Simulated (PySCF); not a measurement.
These compounds are isomers of formula C3H5F.

A. SMILES FC1CC1
B. 2-fluoropropene (SMILES C=C(C)F)
C. `C(/C)=C\F`

Spectrum 1. $^{13}$C{$^{1}$H} NMR (computed): δ 158.8 (CH, d, J = 324.3 Hz), 113.3 (CH, d, J = 10.9 Hz), 13.6 (CH3, d, J = 6.4 Hz).

Spectrum 2. $^{13}$C{$^{1}$H} NMR (computed): δ 71.1 (CH, d, J = 282.3 Hz), 6.8 (CH2, d, J = 8.5 Hz).

Spectrum 3. $^{13}$C{$^{1}$H} NMR (computed): δ 175.0 (C, d, J = 325.4 Hz), 95.5 (CH2, d, J = 21.1 Hz), 21.0 (CH3, d, J = 26.8 Hz).

- GFN2-xTB geometry
- J couplings at B3LYP/pcJ-1
- σ from GIAO-PBE0/pcSseg-1
- run in PySCF 2.14
- relativity neglected, rapidly exchanging positions averaged, one conformer, isolated molecule

δ = σ(ref) − σ, references computed at the same level: $^{13}$C (σ = 186.93 ppm) vs TMS. One-bond C–F couplings are unscaled and too large by tens of Hz. Shifts are as computed. Against solution values, carbons near 30 ppm lie about +3 ppm off and those near 130 ppm about +5 ppm. Of 1211 compounds with measured shifts, 218 miss one by over three times the rms of a fit or turn the order of signals round; such compounds aren't used in these exercises.

Which spectrum belongs to which compound?

Answers

1–C, 2–A, 3–B.

- Spectrum 1 (C): 3 $^{13}$C signals; δC 158.8 is an alkene CH; δC 113.3 is an alkene CH.
- Spectrum 2 (A): 2 $^{13}$C signals; δC 71.1 is a three-membered-ring carbon; δC 6.8 is a three-membered-ring carbon.
- Spectrum 3 (B): 3 $^{13}$C signals; δC 21.0 is an allylic methyl carbon; δC 175.0 is a fully substituted alkene carbon.

Wall time of the runs with 9 atoms in the input: PBE0/pcSseg-1 NMR shielding (3 runs), 4.9 to 7.9 s each; B3LYP/pcJ-1 indirect spin-spin coupling (3 runs), 16 to 20 s each. They ran on one thread (processor not recorded). This isn't a like-for-like benchmark.
